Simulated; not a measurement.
# C2H2F2 (vinylidene fluoride): B3LYP/6-31G(d) (spherical functions)

What is the energy change on altering one bond length of C2H2F2 (vinylidene fluoride) at B3LYP/6-31G* (spherical functions)? 

The results are computed with an electronic-structure code.

## 1. Starting point

C2H2F2: 6 atoms, total charge 0, spin state singlet. SMILES: `C=C(F)F`. The shape is that of a PBE0-D4/def2-TZVP optimisation.

Bond lengths: C1–C2 1.315 Å, C2–F3 1.313 Å, C2–F4 1.313 Å, C1–H5 1.079 Å, C1–H6 1.079 Å. Angles: C1–C2–F3 125.2°, C1–C2–F4 125.2°, F3–C2–F4 109.6°, C2–C1–H5 119.7°, C2–C1–H6 119.7°, H5–C1–H6 120.6°.

## 2. A single-point energy at B3LYP/6-31G(d) (spherical functions)

The input, job.yaml:

```yaml
crystal:
  periodic: [false, false, false]
  atoms:
    - {symbol: C, position_ang: [-0.115900, 0.471000, -0.544400]}
    - {symbol: C, position_ang: [0.105000, -0.394600, 0.420100]}
    - {symbol: F, position_ang: [-0.454900, -0.363600, 1.607600]}
    - {symbol: F, position_ang: [0.919200, -1.422100, 0.343000]}
    - {symbol: H, position_ang: [0.394200, 0.360600, -1.488400]}
    - {symbol: H, position_ang: [-0.805600, 1.284800, -0.384200]}
basis:
  gaussian: {orbitals: 6-31G_st_-spherical.json}
magnetization: {spin_polarized: false}
hamiltonian: {xc: {name: B3LYP}}
accuracy: high
output: {orbitals: {seedname: orbitals}}
```

The basis set 6-31G* is read from a file made from the Basis Set Exchange's data (not shown).

Started as:

```
$ dft run job.yaml --threads 1 --pin off --max-ram 3480MiB --events-out events.jsonl --progress --plain --runs-dir runs
```

The program printed:

```text
Warning: RAYON_NUM_THREADS=1 ignored (pool sized by the plan → 1); use --threads N
Functional definition: B3LYP
  name "B3LYP"
  parameter a0 = 0.2
  parameter ax = 0.72
  parameter ac = 0.81
  exchange = (1 - a0 - ax)*slater_x + ax*b88_x + a0*exact_x
  correlation = (1 - ac)*vwn_rpa_c + ac*lyp_c
1354 factors; integrals over basis functions are off by at most 3.2e-9 eV
mean field evaluation 1: about -7534.8867 eV, gradient 4.4e1 eV
mean field evaluation 2: about -7531.0182 eV, gradient 5.7e1 eV
mean field evaluation 4: about -7539.0464 eV, gradient 1.6e0 eV
mean field evaluation 8: about -7539.0491 eV, gradient 2.0e-2 eV
mean field evaluation 16: about -7539.0491 eV, gradient 1.9e-6 eV
mean field -7539.04906078 eV, -277.0549428328 hartree, gradient 1.1e-8 eV, S^2 0.000000; 0 other end points of the search recorded, 0 dependent functions left out
reference -7539.04908475 eV, -277.0549437134 hartree; 16, 16 occupied and 44, 44 virtual orbitals, 1354 factors
Total energy: -7539.04908475 eV, -277.0549437134 hartree
```

Run time: 3.3 s. Hardware: 1 thread of Arm Neoverse V1, shared host; peak memory 0.16 GiB.

## 3. The distorted shape at the same level

The input, job.yaml:

```yaml
crystal:
  periodic: [false, false, false]
  atoms:
    - {symbol: C, position_ang: [0.052064, 0.461700, -0.900636]}
    - {symbol: C, position_ang: [0.272964, -0.403900, 0.063864]}
    - {symbol: F, position_ang: [-0.454900, -0.363600, 1.607600]}
    - {symbol: F, position_ang: [1.087164, -1.431400, -0.013236]}
    - {symbol: H, position_ang: [0.562164, 0.351300, -1.844636]}
    - {symbol: H, position_ang: [-0.637636, 1.275500, -0.740436]}
basis:
  gaussian: {orbitals: 6-31G_st_-spherical.json}
hamiltonian: {xc: {name: B3LYP}}
output: {orbitals: {seedname: orbitals}}
accuracy: high
```

The basis set 6-31G* is read from a file made from the Basis Set Exchange's data (not shown).

Started as:

```
$ dft run job.yaml --threads 1 --pin off --max-ram 3480MiB --events-out events.jsonl --progress --plain --runs-dir runs
```

The program printed:

```text
Warning: RAYON_NUM_THREADS=1 ignored (pool sized by the plan → 1); use --threads N
Functional definition: B3LYP
  name "B3LYP"
  parameter a0 = 0.2
  parameter ax = 0.72
  parameter ac = 0.81
  exchange = (1 - a0 - ax)*slater_x + ax*b88_x + a0*exact_x
  correlation = (1 - ac)*vwn_rpa_c + ac*lyp_c
1333 factors; integrals over basis functions are off by at most 2.9e-9 eV
mean field evaluation 1: about -7533.1122 eV, gradient 4.6e1 eV
mean field evaluation 2: about -7524.5074 eV, gradient 8.0e1 eV
mean field evaluation 4: about -7537.4590 eV, gradient 4.8e0 eV
mean field evaluation 8: about -7537.4953 eV, gradient 1.8e-1 eV
mean field evaluation 16: about -7537.4953 eV, gradient 1.2e-6 eV
mean field -7537.49531929 eV, -276.9978438862 hartree, gradient 1.7e-8 eV, S^2 0.000000; 0 other end points of the search recorded, 0 dependent functions left out
reference -7537.49534306 eV, -276.9978447595 hartree; 16, 16 occupied and 44, 44 virtual orbitals, 1333 factors
Total energy: -7537.49534306 eV, -276.9978447595 hartree
```

Wall time 3.6 s (1 thread of Arm Neoverse V1, shared host); peak memory 0.16 GiB.

## 4. Summary of results

Level: B3LYP/6-31G* (spherical functions).

| quantity | value |
| --- | --- |
| first shape: total energy | -277.05494 Eh |
| first shape: HOMO energy | -7.09 eV |
| first shape: LUMO energy | 0.89 eV |
| first shape: HOMO–LUMO gap | 7.99 eV |
| distorted shape: total energy | -276.99784 Eh |
| distorted shape: HOMO energy | -7.92 eV |
| distorted shape: LUMO energy | -1.11 eV |
| distorted shape: HOMO–LUMO gap | 6.81 eV |
| energy change with the C2–F3 bond stretched from 1.313 to 1.707 Å | 1.554 eV |

In words: With the C2–F3 bond stretched from 1.313 to 1.707 Å the energy rises by 1.55 eV (36 kcal/mol). The first shape isn't relaxed at this level, so the change isn't measured from a minimum.
